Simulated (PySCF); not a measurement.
**Broadened absorption spectrum of C5H6O**

Compound: C5H6O.
Atom-mapped SMILES: `[CH3:1][O:2][CH:3]=[C:4]1[CH:5]=[CH:6]1` (hydrogens: H7, H8, H9 on C1; H10 on C3; H11 on C5; H12 on C6)

Level of theory: TDDFT CAM-B3LYP/def2-SVPD, vertical, gas phase, core orbitals frozen in the response in PySCF 2.14.0, density-fitted response routines. One conformer (not necessarily the lowest) at the GFN2-xTB geometry, without solvent, vibrations or thermal averaging. Torsions of this conformer, `[CH3:1][O:2][CH:3]=[C:4]1[CH:5]=[CH:6]1`: C1–O2–C3–C4 0°.

Computed states:

```csv
state,E (eV),f
S1,3.90,0.0099
S2,5.28,0.0038
S3,5.83,0.0004
S4,5.89,0.0060
S5,6.32,0.012
S6,6.49,0.0004
S7,6.68,0.268
S8,6.78,0.0005
```

Broadening: Gaussians 0.5 eV wide at half height, area fixed by f = 4.319×10⁻⁹ ∫ε dν̃. The cross-section is σ = 3.8235×10⁻²¹ ε cm², given in Mb (10⁻¹⁸ cm²). The width is an assumption, not a result. The curve ends short of the highest state used, and states not computed would add to its high-energy end.

Question: What does the envelope look like, and where are its maxima?

Answer: 
λ (nm), σ (Mb) and a bar:
```
    200.6       6.03 ##############################
    204.1       3.14 ################
    207.6       2.10 ##########
    211.1       1.65 ########
    214.6       1.32 #######
    218.1       1.01 #####
    221.6       0.79 ####
    225.1       0.72 ####
    228.6       0.75 ####
    232.1       0.80 ####
    235.6       0.79 ####
    239.1       0.71 ###
    242.6       0.56 ###
    246.1       0.40 ##
    249.6       0.26 #
    253.1       0.15 #
    256.6       0.08 
    260.1       0.04 
    263.6       0.02 
    267.1       0.01 
    270.6       0.02 
    274.1       0.03 
    277.6       0.06 
    281.1       0.12 #
    284.6       0.21 #
    288.2       0.35 ##
    291.7       0.54 ###
    295.2       0.77 ####
    298.7       1.04 #####
    302.2       1.32 #######
    305.7       1.58 ########
    309.2       1.80 #########
    312.7       1.96 ##########
    316.2       2.04 ##########
    319.7       2.03 ##########
    323.2       1.95 ##########
    326.7       1.80 #########
    330.2       1.60 ########
    333.7       1.39 #######
    337.2       1.16 ######
    340.7       0.95 #####
    344.2       0.75 ####
    347.7       0.58 ###
    351.2       0.44 ##
    354.7       0.32 ##
    358.2       0.24 #
    361.7       0.17 #
    365.2       0.12 #
    368.7       0.08 
    372.2       0.05 
    375.7       0.04 
    379.2       0.02 
    382.7       0.02 
    386.2       0.01 
    389.7       0.01 
    393.2       0.00
```

Maxima: 318 nm (3.90 eV), ε about 540, made up of S1 (100%); 234 nm (5.31 eV), ε about 210, made up of S2 (96%) (ε in L mol⁻¹ cm⁻¹; maxima over ε = 5, shares over 10%). At its high-energy end, 6.18 eV, the curve is still rising (ε about 1600, from S5 and S7).

Question: On this curve, what absorbance would a 10⁻⁴ mol/L sample give at 365 nm over a 1 cm path?

Answer: 365 nm is 3.397 eV, where ε is about 31 L mol⁻¹ cm⁻¹, so A = ε c l ≈ 0.0031 (Beer–Lambert, with the gas-phase spectrum and the assumed width).

Question: What would ε be at 3.90 eV, the highest of these maxima, with half the width (0.25 eV)?

Answer: About 1070 L mol⁻¹ cm⁻¹ against 536, a factor of about 2.00; a lone state at its own centre would give exactly 2.

Question: Coming from long wavelengths, where does ε first pass 100 L mol⁻¹ cm⁻¹?

Answer: At about 353 nm (3.51 eV), 0.39 eV below S1.

The TDDFT CAM-B3LYP/def2-SVPD run behind this (12 atoms in its input) needed 55 s (wall time) on one thread (processor not recorded).
